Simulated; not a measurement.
C2H5O, quartet, at the geometry of the source list (a state made from the parent by changing its charge; the spin is typed, not shown lowest); the program with HF/cc-pVDZ.

Here is a job for the program.
Input:
```yaml
crystal:
  periodic: [false, false, false]
  atoms:
    - {symbol: C, position_ang: [1.12145800, -0.48206800, 0.00000000]}
    - {symbol: C, position_ang: [-0.04672300, 0.47777600, 0.00000000]}
    - {symbol: O, position_ang: [-1.23680600, -0.30935500, 0.00000000]}
    - {symbol: H, position_ang: [-1.99334600, 0.29984000, 0.00000000]}
    - {symbol: H, position_ang: [-0.00416600, 1.12582200, 0.88693300]}
    - {symbol: H, position_ang: [-0.00416600, 1.12582200, -0.88693300]}
    - {symbol: H, position_ang: [1.08187600, -1.11892000, 0.88588100]}
    - {symbol: H, position_ang: [1.08187600, -1.11892000, -0.88588100]}
basis:
  gaussian:
    orbitals: cc-pVDZ
hamiltonian:
  xc: hf
magnetization: {spin_polarized: false, initial_magnetization: 3}
```

It wrote (shortened):

```
Functional definition: HF
607 factors; integrals over basis functions are off by at most 1.4e-3 eV
mean field evaluation 1: about -4163.9469 eV, gradient 2.3e1 eV
mean field evaluation 2: about -4164.0752 eV, gradient 2.3e1 eV
mean field evaluation 4: about -4167.2680 eV, gradient 5.5e0 eV
mean field evaluation 8: about -4168.5711 eV, gradient 7.0e-1 eV
mean field evaluation 16: about -4028.8429 eV, gradient 1.4e2 eV
mean field evaluation 32: about -4162.1799 eV, gradient 6.4e0 eV
mean field evaluation 64: about -4151.7743 eV, gradient 1.2e1 eV
mean field -4168.58195187 eV, -153.1925611650 hartree, gradient 2.5e-5 eV, S^2 3.750000; 0 other end points of the search recorded, 0 dependent functions left out
reference -4168.58195187 eV, -153.1925611650 hartree; 14, 11 occupied and 53, 56 virtual orbitals, 607 factors
Total energy: -4168.58195187 eV, -153.1925611650 hartree
```
